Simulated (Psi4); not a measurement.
# CH6Si (methylsilane): TD-BHLYP/cc-pVDZ (save jk yes, sweep point 1)

Aim: the excited states of CH6Si (methylsilane). 

The calculation is run with Psi4 1.11.

1 further run of the same task is left out (set aside as unsound or not needed).

## (1) Starting point

CH6Si: 8 atoms, total charge 0, spin state singlet. As SMILES, `C[SiH3]`. The shape is that of a PBE0-D4/def2-TZVP optimisation.

Bond lengths: C1–Si2 1.871 Å, C1–H3 1.092 Å, C1–H4 1.092 Å, C1–H5 1.092 Å, Si2–H6 1.488 Å, Si2–H7 1.488 Å, Si2–H8 1.488 Å. Some angles: C1–Si2–H6 110.7°, C1–Si2–H7 110.7°, C1–Si2–H8 110.7°, Si2–C1–H3 110.8°, Si2–C1–H4 110.8°, Si2–C1–H5 110.8°, H6–Si2–H7 108.2°, H6–Si2–H8 108.2°, H7–Si2–H8 108.2°, H3–C1–H4 108.1°.

## (2) The excited states at TD-BHLYP/cc-pVDZ (save jk yes, sweep point 1)

The input, calc.inp:

```
memory 1.6 GB

molecule m {
  C     -0.181500     0.239740    -0.940300
  Si     0.162420    -0.214550     0.841500
  H     -1.240470     0.112510    -1.175580
  H      0.395470    -0.391420    -1.619800
  H      0.086600     1.280720    -1.133860
  H     -0.624960     0.646220     1.765390
  H      1.605560    -0.040010     1.159870
  H     -0.203110    -1.633210     1.102780
  units angstrom
  symmetry c1
}

set basis cc-pVDZ
set puream true
set scf_type pk
set dft_radial_points 99
set dft_spherical_points 590
set save_jk true

from psi4.driver.procrouting.response.scf_response import tdscf_excitations
result, w = energy('bhhlyp', return_wfn=True)
states = tdscf_excitations(w, states=1, tda=False)
```

Command:

```
psi4 -n 1 calc.inp calc.out
```

calc.out:

```text
Psi4 1.11 release

   => Loading Basis Set <=

    Name: CC-PVDZ
    Role: ORBITAL
    Keyword: BASIS

         ---------------------------------------------------------
                                   SCF
                              RKS Reference
                        1 Threads,   1525 MiB Core
         ---------------------------------------------------------

  ==> Geometry <==

    Molecular point group: c1
    Full point group: C1

    Geometry (in Angstrom), charge = 0, multiplicity = 1:

       Center              X                  Y                   Z               Mass
    ------------   -----------------  -----------------  -----------------  -----------------
         C           -0.233326398756     0.308203522080    -1.208824897742    12.000000000000
         SI           0.110593601244    -0.146086477920     0.572975102258    27.976926534650
         H           -1.292296398756     0.180973522080    -1.444104897742     1.007825032230
         H            0.343643601244    -0.322956477920    -1.888324897742     1.007825032230
         H            0.034773601244     1.349183522080    -1.402384897742     1.007825032230
         H           -0.676786398756     0.714683522080     1.496865102258     1.007825032230
         H            1.553733601244     0.028453522080     0.891345102258     1.007825032230
         H           -0.254936398756    -1.564746477920     0.834255102258     1.007825032230

  Running in c1 symmetry.

  Rotational constants: A =      1.87092  B =      0.36564  C =      0.36564 [cm^-1]
  Rotational constants: A =  56088.73715  B =  10961.66602  C =  10961.65966 [MHz]
  Nuclear repulsion =   62.848655984179004

  Charge       = 0
  Multiplicity = 1
  Electrons    = 26
  Nalpha       = 13
  Nbeta        = 13

  ==> Algorithm <==

  SCF Algorithm Type is PK.
  DIIS enabled.
  MOM disabled.
  Fractional occupation disabled.
  Guess Type is SAD.
  Energy threshold   = 1.00e-06
  Density threshold  = 1.00e-06
  Integral threshold = 1.00e-12

  ==> Primary Basis <==

  Basis Set: CC-PVDZ
    Blend: CC-PVDZ
    Number of shells: 32
    Number of basis functions: 62
    Number of Cartesian functions: 64
    Spherical Harmonics?: true
    Max angular momentum: 2

  ==> DFT Potential <==

   => LibXC <=

    Version 7.1.2

   => Composite Functional: BHANDHLYP <=

    BHandHLYP Hyb-GGA Exchange-Correlation Functional

    Defined through Gaussian implementation.

    Deriv               =              1
    GGA                 =           TRUE
    Meta                =          FALSE

    Exchange Hybrid     =           TRUE
    MP2 Hybrid          =          FALSE

   => Exchange Functionals <=

    0.5000         Becke 88

   => Exact (HF) Exchange <=

    0.5000               HF

   => Correlation Functionals <=

    1.0000   Lee, Yang & Parr

   => LibXC Density Thresholds  <==

    XC_HYB_GGA_XC_BHANDHLYP:  1.00E-15

   => Molecular Quadrature <=

    Radial Scheme          =       TREUTLER
    Pruning Scheme         =           NONE
    Nuclear Scheme         =       TREUTLER

    Blocking Scheme        =         OCTREE
    BS radius alpha        =              1
    Pruning alpha          =              1
    Radial Points          =             99
    Spherical Points       =            590
    Total Points           =         444341
    Total Blocks           =           3221
    Max Points             =            256
    Max Functions          =             62
    Weights Tolerance      =       1.00E-15

  ==> Integral Setup <==

  Using in-core PK algorithm.
   Calculation information:
      Number of atoms:                   8
      Number of AO shells:              32
      Number of primitives:            102
      Number of atomic orbitals:        64
      Number of basis functions:        62

      Integral cutoff                 1.00e-12
      Number of threads:                 1

  Performing in-core PK
  Using 3816162 doubles for integral storage.
  We computed 139638 shell quartets total.
  Whereas there are 139656 unique shell quartets.

  ==> DiskJK: Disk-Based J/K Matrices <==

    J tasked:                  Yes
    K tasked:                  Yes
    wK tasked:                  No
    Memory [MiB]:              372
    Schwarz Cutoff:          1E-12

  Cached 100.0% of DFT collocation blocks in 0.754 [GiB].

  Minimum eigenvalue in the overlap matrix is 9.1977148662E-03.
  Reciprocal condition number of the overlap matrix is 1.8094977316E-03.
    Using symmetric orthogonalization.

  ==> Pre-Iterations <==

  SCF Guess: Superposition of Atomic Densities via on-the-fly atomic UHF (no occupation information).

   -------------------------
    Irrep   Nso     Nmo
   -------------------------
     A         62      62
   -------------------------
    Total      62      62
   -------------------------

  ==> Iterations <==

                        Total Energy        Delta E     RMS |[F,P]|

   @RKS iter SAD:  -330.62448890666218   -3.30624e+02   0.00000e+00
   @RKS iter   1:  -331.04258907108544   -4.18100e-01   7.74210e-03 ADIIS/DIIS
   @RKS iter   2:  -331.07901859521746   -3.64295e-02   6.43739e-03 ADIIS/DIIS
   @RKS iter   3:  -331.16956252260900   -9.05439e-02   3.29557e-04 ADIIS/DIIS
   @RKS iter   4:  -331.16986839749813   -3.05875e-04   8.06619e-05 DIIS
   @RKS iter   5:  -331.16988838710301   -1.99896e-05   1.66383e-05 DIIS
   @RKS iter   6:  -331.16988918989074   -8.02788e-07   2.19506e-06 DIIS
   @RKS iter   7:  -331.16988920510187   -1.52111e-08   1.79391e-07 DIIS
  Energy and wave function converged.

  ==> Post-Iterations <==

   Electrons on quadrature grid:
      Ntotal   =   26.0000001294 ; deviation = 1.294e-07

    Orbital Energies [Eh]
    ---------------------

    Doubly Occupied:

       1A    -67.148372     2A    -10.580087     3A     -5.605838
       4A     -3.869006     5A     -3.869006     6A     -3.868642
       7A     -0.804435     8A     -0.595441     9A     -0.476974
      10A     -0.476973    11A     -0.388600    12A     -0.388600
      13A     -0.381849

    Virtual:

      14A      0.077473    15A      0.111933    16A      0.111934
      17A      0.144877    18A      0.153972    19A      0.165849
      20A      0.165850    21A      0.329125    22A      0.329125
      23A      0.389946    24A      0.389948    25A      0.392725
      26A      0.445286    27A      0.514240    28A      0.514241
      29A      0.533292    30A      0.616483    31A      0.616490
      32A      0.657713    33A      0.718988    34A      0.718991
      35A      0.788178    36A      0.951831    37A      0.961994
      38A      0.961995    39A      1.129114    40A      1.129117
      41A      1.204894    42A      1.329903    43A      1.508145
      44A      1.508150    45A      1.508719    46A      1.633885
      47A      1.656811    48A      1.656813    49A      1.716639
      50A      1.732199    51A      1.732202    52A      1.899465
      53A      1.899471    54A      1.970824    55A      2.056156
      56A      2.095023    57A      2.095025    58A      2.241417
      59A      2.241420    60A      2.538223    61A      2.575081
      62A      2.575093

    Final Occupation by Irrep:
              A
    DOCC [    13 ]
    NA   [    13 ]
    NB   [    13 ]

  @RKS Final Energy:  -331.16988920510187

   => Energetics <=

    Nuclear Repulsion Energy =             62.8486559841790040
    One-Electron Energy =                -580.5848366046545834
    Two-Electron Energy =                 201.2888081408990217
    DFT Exchange-Correlation Energy =     -14.7225167255253258
    Empirical Dispersion Energy =           0.0000000000000000
    VV10 Nonlocal Energy =                  0.0000000000000000
    Total Energy =                       -331.1698892051018674

Computation Completed

Properties will be evaluated at   0.000000,   0.000000,   0.000000 [a0]

Properties computed using the SCF density matrix

 Multipole Moments:

 ------------------------------------------------------------------------------------
     Multipole            Electronic (a.u.)      Nuclear  (a.u.)        Total (a.u.)
 ------------------------------------------------------------------------------------

 L = 1.  Multiply by 2.5417464519 to convert [e a0] to [Debye]
 Dipole X            :          0.2138366           -0.2712066           -0.0573700
 Dipole Y            :         -0.2825173            0.3582950            0.0757777
 Dipole Z            :          1.1080885           -1.4052898           -0.2972013
 Magnitude           :                                                    0.3120292

 ------------------------------------------------------------------------------------

	total time  =         10 seconds =       0.17 minutes

******************************************************************************************
**********                               WARNING                                **********
**********       The names of excited state variables changed between 1.5       **********
**********     and 1.6. For a quick solution, remove the symmetry specifier     **********
**********   from the variable name. For full details, see 'Notes on Psivars'   **********
**********                        in the documentation.                         **********
******************************************************************************************

         ---------------------------------------------------------
                         TDSCF excitation energies
         ---------------------------------------------------------

  ==> Options <==

     Residual threshold  : 1.0000e-04
     Initial guess       : denominators
     Reference           : RHF
     Solver type         : RPA (Hamiltonian)

  ==> Requested Excitations <==

      1 singlet states with A symmetry

  ==> Seeking the lowest 1 singlet states with A symmetry

                        Generalized Hamiltonian Solver

  ==> Options <==

    Max number of iterations        = 60
    Eigenvector tolerance           = 1.0000e-04
    Max number of expansion vectors = 200

  => Iterations <=
                              Max[D[value]]     Max[|R|]   # vectors
  HamiltonianSolver iter   1:   3.58803e-01  8.87578e-02      4
  HamiltonianSolver iter   2:   6.66187e-03  3.86181e-02      6
  HamiltonianSolver iter   3:   5.50890e-04  1.49148e-02      8
  HamiltonianSolver iter   4:   5.57276e-05  5.32988e-03     10
  HamiltonianSolver iter   5:   6.11775e-06  1.56934e-03     12
  HamiltonianSolver iter   6:   4.84893e-07  4.66366e-04     14
  HamiltonianSolver iter   7:   3.65028e-08  1.64048e-04     16
  HamiltonianSolver iter   8:   2.87223e-09  6.87006e-05     18      Converged

******************************************************************************************
**********                               WARNING                                **********
**********  Length-gauge rotatory strengths are **NOT** gauge-origin invariant  **********
******************************************************************************************

                                    Excitation Energy         Total Energy        Oscillator Strength             Rotatory Strength
     #   Sym: GS->ES (Trans)        au              eV              au          au (length)    au (velocity)    au (length)    au (velocity)
    ---- -------------------- --------------- --------------- --------------- --------------- --------------- --------------- ---------------
     1        A->A (1 A)       0.35153         9.56556        -330.81836       0.0033          0.0023         -0.0000         -0.0000

Contributing excitations and de-excitations
Only contributions with abs(coeff) > 1.00e-01 will be printed:

Excited State    1 (1 A):   0.35153 au   129.62 nm f = 0.0033
  Sums of squares: Xssq =  1.000442e+00; Yssq =  4.422809e-04; Xssq - Yssq =  1.000000e+00
     11a  ->  14a    -0.198312 ( 3.933%)
     12a  ->  14a    -0.919792 (84.602%)
     12a  ->  18a     0.175010 ( 3.063%)
     13a  ->  15a    -0.234799 ( 5.513%)

******************************************************************************************
**********                               WARNING                                **********
**********       The names of excited state variables changed between 1.5       **********
**********     and 1.6. For a quick solution, remove the symmetry specifier     **********
**********   from the variable name. For full details, see 'Notes on Psivars'   **********
**********                        in the documentation.                         **********
******************************************************************************************

    Psi4 run time: 0:00:27.66
```

Wall time 30 s (1 thread of Intel Xeon at 2.70GHz, shared host); peak memory 1.1 GiB.

## (3) Outcome

Level: TD-BHLYP/cc-pVDZ (save jk yes, sweep point 1).

```
                                quantity          value
       ground-state or mean-field energy  -331.16989 Eh
 dipole moment (BHLYP Kohn–Sham density)         0.79 D
  HOMO energy (BHLYP Kohn–Sham orbitals)      -10.39 eV
  LUMO energy (BHLYP Kohn–Sham orbitals)        2.11 eV
HOMO–LUMO gap (BHLYP Kohn–Sham orbitals)       12.50 eV
                lowest excitation energy        9.57 eV
```

**Reading.** The basis has no diffuse functions, so Rydberg states are missing or pushed up, and the true lowest state may lie lower.
